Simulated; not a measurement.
# Volume per atom (Å³) in related cells

A. CaF2 (fluorite, Fm-3m)
B. SrF2 (fluorite, Fm-3m)

Computed with an electronic-structure code (plane waves, PAW), its PAW set soft_1. Each column's cells are at rest at that level. The structures are the rest points that the relaxations reached, not proven lowest.

| system | PBE |
|---|---|
| A | 13.95 |
| B | 16.75 |

With PBE the value of B exceeds that of A by 2.8 Å³.

The program is a code for electronic structure.
